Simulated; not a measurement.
Geometry optimisation, RKS CAM-B3LYP-D4/6-31G*.

Input file:

```yaml
crystal:
  periodic: [false, false, false]
  atoms:
    - { symbol: Cl, position_ang: [-0.1517, -0.4464, -9.6568] }
    - { symbol: O, position_ang: [-0.4003, -0.691, 4.0343] }
    - { symbol: S, position_ang: [-0.378, 0.2798, 2.9499] }
    - { symbol: O, position_ang: [0.93, 0.8575, 2.6725] }
total_charge: -1
basis:
  gaussian: { orbitals: "6-31G*" }
hamiltonian:
  xc: cam_b3lyp
  dispersion: d4
relax:
  f_tol: 0.02
  max_steps: 40
scf:
  lower_state_search: "off"
```

Launched with:

```bash
$ dft run input.yaml --threads 1 --pin off --max-ram 2048MiB --backend cpu --events-out ev --progress --plain --runs-dir out
```

Task: Where does it end, and by what steps?

Result: It did not converge within its limit. The force dipped under the threshold on the way, but the program's further checks kept it going. Limits of this set-up: an anion without diffuse functions. After 39 steps the energy has fallen by 0.158 eV; Cl1 moved furthest, 5.05 Å.

| step | energy less start (eV) | largest force component (eV/Å) | accepted |
| --- | --- | --- | --- |
| 0 | 0.0000 | 0.982 | yes |
| 2 | -0.0207 | 0.534 | yes |
| 4 | -0.0355 | 0.108 | yes |
| 6 | -0.0395 | 0.332 | yes |
| 8 | -0.0416 | 0.019 | yes |
| 10 | -0.0450 | 0.133 | yes |
| 12 | -0.0489 | 0.178 | yes |
| 14 | -0.0535 | 0.101 | yes |
| 16 | -0.0580 | 0.068 | yes |
| 18 | -0.0629 | 0.098 | yes |
| 20 | -0.0683 | 0.177 | yes |
| 22 | -0.0747 | 0.243 | yes |
| 24 | -0.0828 | 0.269 | yes |
| 26 | -0.0939 | 0.166 | yes |
| 28 | -0.1067 | 0.182 | yes |
| 30 | -0.1171 | 0.093 | yes |
| 32 | -0.1320 | 0.162 | yes |
| 34 | -0.1406 | 0.142 | yes |
| 36 | -0.1481 | 0.127 | yes |
| 38 | -0.1547 | 0.113 | yes |
| 39 | -0.1578 | 0.108 | yes |

```xyz
4
Properties=species:S:1:pos:R:3
Cl -1.153 -1.014 -4.739
O -0.353 -0.342 2.359
S 0.301 0.112 1.144
O 1.205 1.244 1.236
```

Run time: 37 s on 1 thread of Intel(R) Xeon(R) 6975P-C (Granite Rapids), on a shared host, peak memory 0.14 GiB.
